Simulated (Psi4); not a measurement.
**C2F3N (trifluoromethylisocyanide) at B3LYP/6-31G(d) (spherical functions)**

Aim: the vertical ionisation energy of C2F3N (trifluoromethylisocyanide) at B3LYP/6-31G* (spherical functions), from 2 runs. 

The calculation is run with Psi4 1.11.

### 1 The molecule

C2F3N: 6 atoms, total charge 0, spin state singlet. As SMILES, `[C-]#[N+]C(F)(F)F`. The shape is that of a PBE0-D4/def2-TZVP optimisation.

Bond lengths: C1–N2 1.169 Å, N2–C3 1.402 Å, C3–F4 1.323 Å, C3–F5 1.323 Å, C3–F6 1.323 Å. Angles: C1–N2–C3 180.0°, N2–C3–F4 110.1°, N2–C3–F5 110.1°, N2–C3–F6 110.1°, F4–C3–F5 108.8°, F4–C3–F6 108.8°, F5–C3–F6 108.8°.

### 2 Energy and forces at B3LYP/6-31G(d) (spherical functions)

Input file input.in:

```
memory 2200 MB

molecule geom {
  0 1
  C      0.847870    -1.738560     0.906050
  N      0.383970    -0.786810     0.410270
  C     -0.172600     0.353950    -0.184440
  F     -1.291150     0.037040    -0.816420
  F      0.677790     0.873500    -1.054990
  F     -0.445880     1.260880     0.739530
  units angstrom
  symmetry c1
  no_reorient
  no_com
}

set {
  basis 6-31G*
  puream true
  e_convergence 1e-09
  d_convergence 1e-08
  scf_type pk
  dft_radial_points 99
  dft_spherical_points 590
}

e, wfn = gradient('b3lyp', return_wfn=True)
oeprop(wfn, 'MULLIKEN_CHARGES', 'MAYER_INDICES', 'WIBERG_LOWDIN_INDICES')
```

Run with:

```sh
$ psi4 -n 1 input.in input.out
```

input.out:

```text
Psi4 1.11 release

gradient() will perform analytic gradient computation.

   => Loading Basis Set <=

    Name: 6-31G*
    Role: ORBITAL
    Keyword: BASIS

         ---------------------------------------------------------
                                   SCF
                              RKS Reference
                        1 Threads,   2098 MiB Core
         ---------------------------------------------------------

  ==> Geometry <==

    Molecular point group: c1
    Full point group: C1

    Geometry (in Angstrom), charge = 0, multiplicity = 1:

       Center              X                  Y                   Z               Mass
    ------------   -----------------  -----------------  -----------------  -----------------
         C            0.847870000000    -1.738560000000     0.906050000000    12.000000000000
         N            0.383970000000    -0.786810000000     0.410270000000    14.003074004430
         C           -0.172600000000     0.353950000000    -0.184440000000    12.000000000000
         F           -1.291150000000     0.037040000000    -0.816420000000    18.998403162730
         F            0.677790000000     0.873500000000    -1.054990000000    18.998403162730
         F           -0.445880000000     1.260880000000     0.739530000000    18.998403162730

  Running in c1 symmetry.

  Rotational constants: A =      0.19151  B =      0.10589  C =      0.10589 [cm^-1]
  Rotational constants: A =   5741.43672  B =   3174.56593  C =   3174.49496 [MHz]
  Nuclear repulsion =  237.787180612646182

  Charge       = 0
  Multiplicity = 1
  Electrons    = 46
  Nalpha       = 23
  Nbeta        = 23

  ==> Algorithm <==

  SCF Algorithm Type is PK.
  DIIS enabled.
  MOM disabled.
  Fractional occupation disabled.
  Guess Type is SAD.
  Energy threshold   = 1.00e-09
  Density threshold  = 1.00e-08
  Integral threshold = 1.00e-12

  ==> Primary Basis <==

  Basis Set: 6-31G*
    Blend: 6-31G*
    Number of shells: 36
    Number of basis functions: 84
    Number of Cartesian functions: 90
    Spherical Harmonics?: true
    Max angular momentum: 2

  ==> DFT Potential <==

   => LibXC <=

    Version 7.1.2

   => Composite Functional: B3LYP <=

    B3LYP Hyb-GGA Exchange-Correlation Functional

    Deriv               =              1
    GGA                 =           TRUE
    Meta                =          FALSE

    Exchange Hybrid     =           TRUE
    MP2 Hybrid          =          FALSE

   => Exchange Functionals <=

    0.0800   Slater exchange
    0.7200         Becke 88

   => Exact (HF) Exchange <=

    0.2000               HF

   => Correlation Functionals <=

    0.1900   Vosko, Wilk & Nusair (VWN5_RPA)
    0.8100   Lee, Yang & Parr

   => LibXC Density Thresholds  <==

    XC_HYB_GGA_XC_B3LYP:  1.00E-15

   => Molecular Quadrature <=

    Radial Scheme          =       TREUTLER
    Pruning Scheme         =           NONE
    Nuclear Scheme         =       TREUTLER

    Blocking Scheme        =         OCTREE
    BS radius alpha        =              1
    Pruning alpha          =              1
    Radial Points          =             99
    Spherical Points       =            590
    Total Points           =         329762
    Total Blocks           =           2448
    Max Points             =            256
    Max Functions          =             82
    Weights Tolerance      =       1.00E-15

  ==> Integral Setup <==

  Using in-core PK algorithm.
   Calculation information:
      Number of atoms:                   6
      Number of AO shells:              36
      Number of primitives:             90
      Number of atomic orbitals:        90
      Number of basis functions:        84

      Integral cutoff                 1.00e-12
      Number of threads:                 1

  Performing in-core PK
  Using 12748470 doubles for integral storage.
  We computed 205908 shell quartets total.
  Whereas there are 222111 unique shell quartets.

  ==> DiskJK: Disk-Based J/K Matrices <==

    J tasked:                  Yes
    K tasked:                  Yes
    wK tasked:                  No
    Memory [MiB]:              874
    Schwarz Cutoff:          1E-12

  Cached 100.0% of DFT collocation blocks in 0.683 [GiB].

  Minimum eigenvalue in the overlap matrix is 3.5523554147E-03.
  Reciprocal condition number of the overlap matrix is 8.5659781798E-04.
    Using symmetric orthogonalization.

  ==> Pre-Iterations <==

  SCF Guess: Superposition of Atomic Densities via on-the-fly atomic UHF (no occupation information).

   -------------------------
    Irrep   Nso     Nmo
   -------------------------
     A         84      84
   -------------------------
    Total      84      84
   -------------------------

  ==> Iterations <==

                        Total Energy        Delta E     RMS |[F,P]|

   @RKS iter SAD:  -430.07471130419532   -4.30075e+02   0.00000e+00
   @RKS iter   1:  -430.27420379001376   -1.99492e-01   7.36520e-03 ADIIS/DIIS
   @RKS iter   2:  -430.21002340673579    6.41804e-02   9.21156e-03 ADIIS/DIIS
   @RKS iter   3:  -430.41510870615787   -2.05085e-01   8.02534e-04 ADIIS/DIIS
   @RKS iter   4:  -430.41703456550056   -1.92586e-03   2.78743e-04 ADIIS/DIIS
   @RKS iter   5:  -430.41722601607523   -1.91451e-04   1.54826e-04 ADIIS/DIIS
   @RKS iter   6:  -430.41729301734762   -6.70013e-05   4.67636e-05 DIIS
   @RKS iter   7:  -430.41729877130422   -5.75396e-06   3.26792e-06 DIIS
   @RKS iter   8:  -430.41729879796583   -2.66616e-08   3.60167e-07 DIIS
   @RKS iter   9:  -430.41729879836976   -4.03929e-10   2.86548e-08 DIIS
   @RKS iter  10:  -430.41729879837123   -1.47793e-12   7.89735e-09 DIIS
  Energy and wave function converged.

  ==> Post-Iterations <==

   Electrons on quadrature grid:
      Ntotal   =   46.0000000783 ; deviation = 7.833e-08

    Orbital Energies [Eh]
    ---------------------

    Doubly Occupied:

       1A    -24.760763     2A    -24.760701     3A    -24.760694
       4A    -14.404047     5A    -10.515957     6A    -10.268242
       7A     -1.362069     8A     -1.265535     9A     -1.265530
      10A     -1.001009    11A     -0.799097    12A     -0.681164
      13A     -0.635744    14A     -0.635743    15A     -0.500008
      16A     -0.500000    17A     -0.479826    18A     -0.467623
      19A     -0.467622    20A     -0.437133    21A     -0.399572
      22A     -0.399566    23A     -0.339043

    Virtual:

      24A     -0.019388    25A     -0.019385    26A      0.183426
      27A      0.193826    28A      0.202333    29A      0.202339
      30A      0.318418    31A      0.439257    32A      0.447552
      33A      0.447553    34A      0.511759    35A      0.581404
      36A      0.581414    37A      0.618190    38A      0.802559
      39A      0.802573    40A      0.870257    41A      1.084967
      42A      1.084971    43A      1.130854    44A      1.152497
      45A      1.152514    46A      1.272645    47A      1.291541
      48A      1.296298    49A      1.296305    50A      1.311077
      51A      1.342904    52A      1.342913    53A      1.436371
      54A      1.449952    55A      1.449952    56A      1.646442
      57A      1.646456    58A      1.678251    59A      1.678265
      60A      1.793063    61A      1.821953    62A      1.821967
      63A      1.849614    64A      1.908933    65A      1.909029
      66A      1.978364    67A      1.978400    68A      2.025404
      69A      2.025425    70A      2.043290    71A      2.046657
      72A      2.255248    73A      2.255337    74A      2.337178
      75A      2.438165    76A      2.588553    77A      2.588580
      78A      2.628200    79A      2.913097    80A      2.913104
      81A      3.017809    82A      3.057515    83A      3.057555
      84A      3.368166

    Final Occupation by Irrep:
              A
    DOCC [    23 ]
    NA   [    23 ]
    NB   [    23 ]

  @RKS Final Energy:  -430.41729879837123

   => Energetics <=

    Nuclear Repulsion Energy =            237.7871806126461820
    One-Electron Energy =               -1065.6925708075109469
    Two-Electron Energy =                 437.2046680165228167
    DFT Exchange-Correlation Energy =     -39.7165766200292225
    Empirical Dispersion Energy =           0.0000000000000000
    VV10 Nonlocal Energy =                  0.0000000000000000
    Total Energy =                       -430.4172987983712346

Computation Completed

Properties will be evaluated at   0.000000,   0.000000,   0.000000 [a0]

Properties computed using the SCF density matrix

 Multipole Moments:

 ------------------------------------------------------------------------------------
     Multipole            Electronic (a.u.)      Nuclear  (a.u.)        Total (a.u.)
 ------------------------------------------------------------------------------------

 L = 1.  Multiply by 2.5417464519 to convert [e a0] to [Debye]
 Dipole X            :          5.1036458           -5.2794224           -0.1757765
 Dipole Y            :        -10.4627273           10.8233119            0.3605846
 Dipole Z            :          5.4537051           -5.6415317           -0.1878266
 Magnitude           :                                                    0.4429418

 ------------------------------------------------------------------------------------

	total time  =         11 seconds =       0.18 minutes

         ------------------------------------------------------------
                                   SCF GRAD
         ------------------------------------------------------------

  ==> Geometry <==

    Molecular point group: c1
    Full point group: C1

    Geometry (in Angstrom), charge = 0, multiplicity = 1:

       Center              X                  Y                   Z               Mass
    ------------   -----------------  -----------------  -----------------  -----------------
         C            0.847870000000    -1.738560000000     0.906050000000    12.000000000000
         N            0.383970000000    -0.786810000000     0.410270000000    14.003074004430
         C           -0.172600000000     0.353950000000    -0.184440000000    12.000000000000
         F           -1.291150000000     0.037040000000    -0.816420000000    18.998403162730
         F            0.677790000000     0.873500000000    -1.054990000000    18.998403162730
         F           -0.445880000000     1.260880000000     0.739530000000    18.998403162730

  Nuclear repulsion =  237.787180612646182

  ==> Basis Set <==

  Basis Set: 6-31G*
    Blend: 6-31G*
    Number of shells: 36
    Number of basis functions: 84
    Number of Cartesian functions: 90
    Spherical Harmonics?: true
    Max angular momentum: 2

  ==> DirectJKGrad: Integral-Direct SCF Gradients <==

    Gradient:                    1
    J tasked:                  Yes
    K tasked:                  Yes
    wK tasked:                  No
    Integrals threads:           1
    Schwarz Cutoff:          1E-12

  ==> DFT Potential <==

   => LibXC <=

    Version 7.1.2

   => Composite Functional: B3LYP <=

    B3LYP Hyb-GGA Exchange-Correlation Functional

    Deriv               =              1
    GGA                 =           TRUE
    Meta                =          FALSE

    Exchange Hybrid     =           TRUE
    MP2 Hybrid          =          FALSE

   => Exchange Functionals <=

    0.0800   Slater exchange
    0.7200         Becke 88

   => Exact (HF) Exchange <=

    0.2000               HF

   => Correlation Functionals <=

    0.1900   Vosko, Wilk & Nusair (VWN5_RPA)
    0.8100   Lee, Yang & Parr

   => LibXC Density Thresholds  <==

    XC_HYB_GGA_XC_B3LYP:  1.00E-15

   => Molecular Quadrature <=

    Radial Scheme          =       TREUTLER
    Pruning Scheme         =           NONE
    Nuclear Scheme         =       TREUTLER

    Blocking Scheme        =         OCTREE
    BS radius alpha        =              1
    Pruning alpha          =              1
    Radial Points          =             99
    Spherical Points       =            590
    Total Points           =         329762
    Total Blocks           =           2448
    Max Points             =            256
    Max Functions          =             82
    Weights Tolerance      =       1.00E-15

  -Total Gradient:
     Atom            X                  Y                   Z
    ------   -----------------  -----------------  -----------------
       1       -0.010435232023     0.021399158656    -0.011151374357
       2        0.007754511113    -0.015924166143     0.008285911181
       3       -0.002025732514     0.004173629158    -0.002158714893
       4        0.011089588663     0.003747707149     0.006136941483
       5       -0.008883671679    -0.004730014103     0.008539549280
       6        0.002521499154    -0.008661616012    -0.009668395122

	total time  =          5 seconds =       0.08 minutes

Properties will be evaluated at   0.000000,   0.000000,   0.000000 [a0]
OEProp: No title given, name of density matrix used for the following properties is 'SCF density'
  Mulliken Charges: (a.u.)
   Center  Symbol    Alpha    Beta     Spin     Total
       1     C     3.00209  3.00209  0.00000 -0.00418
       2     N     3.63585  3.63585  0.00000 -0.27169
       3     C     2.48503  2.48503  0.00000  1.02995
       4     F     4.62568  4.62568  0.00000 -0.25137
       5     F     4.62568  4.62568  0.00000 -0.25136
       6     F     4.62567  4.62567  0.00000 -0.25135

   Total alpha = 23.00000, Total beta = 23.00000, Total charge = -0.00000

  Mayer Bond Indices:

  Irrep: 1 Size: 6 x 6

                 1                   2                   3                   4                   5

    1     0.00000000000000     2.38788902387553     0.04078738788732     0.02114901140730     0.02113905148853
    2     2.38788902387553     0.00000000000000     0.85862153713601     0.01223399723275     0.01224543296108
    3     0.04078738788732     0.85862153713601     0.00000000000000     1.04006914829536     1.04008362002468
    4     0.02114901140730     0.01223399723275     1.04006914829536     0.00000000000000     0.02097669436680
    5     0.02113905148853     0.01224543296108     1.04008362002468     0.02097669436680     0.00000000000000
    6     0.02113561391836     0.01224851871701     1.04009972027882     0.02097622156856     0.02097271596882

                 6

    1     0.02113561391836
    2     0.01224851871701
    3     1.04009972027882
    4     0.02097622156856
    5     0.02097271596882
    6     0.00000000000000

  Atomic Valences:

 #  #
 Irrep: 1
      1:    2.492100088577039
      2:    3.283238509922387
      3:    4.019661413622200
      4:    1.115405072870772
      5:    1.115417514809915
      6:    1.115432790451560

  Wiberg Bond Indices using Orthogonal Lowdin Orbitals:

  Irrep: 1 Size: 6 x 6

                 1                   2                   3                   4                   5

    1     0.00000000000000     2.89881058269483     0.13690875251651     0.02727511385987     0.02726159813856
    2     2.89881058269483     0.00000000000000     1.08599077090965     0.07135293128552     0.07134635422123
    3     0.13690875251651     1.08599077090965     0.00000000000000     1.32899483682071     1.32902618539109
    4     0.02727511385987     0.07135293128552     1.32899483682071     0.00000000000000     0.08126501370355
    5     0.02726159813856     0.07134635422123     1.32902618539109     0.08126501370355     0.00000000000000
    6     0.02725713612065     0.07134368225586     1.32905097039820     0.08126693237517     0.08127310423709

                 6

    1     0.02725713612065
    2     0.07134368225586
    3     1.32905097039820
    4     0.08126693237517
    5     0.08127310423709
    6     0.00000000000000

  Atomic Valences:

 #  #
 Irrep: 1
      1:    3.117513183330417
      2:    4.198844321367092
      3:    5.209971516036161
      4:    1.590154828044824
      5:    1.590172255691521
      6:    1.590191825386962

    Psi4 run time: 0:00:15.54
```

It took 17 s on 1 thread of AMD EPYC 7R43 (Zen 3), shared host; peak memory 1 GiB.

[end of part 1 of 2]
